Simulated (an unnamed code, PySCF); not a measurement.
Molecule: HS$_{2}$, charge 0, multiplicity 2. It need not be the lowest isomer of its formula. 
Geometry from a B3LYP-D3(BJ)/def2-TZVP (unnamed code) optimisation:
SMILES: [S]S
```xyz
3

S     -0.9203     0.0126     0.4581
S      0.8239     0.0408    -0.4735
H      1.5432    -0.8556     0.2469
```
Charge 0, spin multiplicity 2.


Wanted: enthalpy of formation at 298 K (from the atomisation energy, B3LYP-D3(BJ)/def2-TZVP harmonic zero-point and thermal terms from PySCF, and the atoms' enthalpies of formation in the G2/97 table; no spin-orbit terms, and no core term in the frozen-core levels), in kJ/mol. Cores are frozen in the correlated levels unless marked. UHF or UKS for open shells. No spin-orbit coupling. Non-relativistic. The coupled-cluster limit lacks core correlation, which all-electron functionals hold. CBS marks a two-point X^-3 extrapolation of the correlation energy; Hartree-Fock from the larger set.

```
level                                        program  enthalpy of formation at 298 K (kJ/mol)  minus last row
------------------------------------  --------------  ---------------------------------------  --------------
HF/6-31G                                     unnamed                                    615.2           513.7
HF/cc-pV(Q+d)Z                               unnamed                                    379.1           277.6
BP86-D4/def2-TZVPD                     PySCF + dftd4                                     48.0           -53.5
B97M-V/def2-TZVPD                            unnamed                                     73.8           -27.7
B3LYP/def2-TZVPD                             unnamed                                    104.1             2.6
PBE0-D4/def2-TZVP                    unnamed + dftd4                                     90.3           -11.2
TPSSh-D3(BJ)/def2-TZVPD                PySCF + dftd3                                     81.0           -20.5
MP2/6-31G                                    unnamed                                    465.5           364.0
CCSD/def2-QZVPP                              unnamed                                    141.1            39.6
CCSD(T)/CBS(def2-TZVPPD,def2-QZVPPD)         unnamed                                    101.5             0.0
```
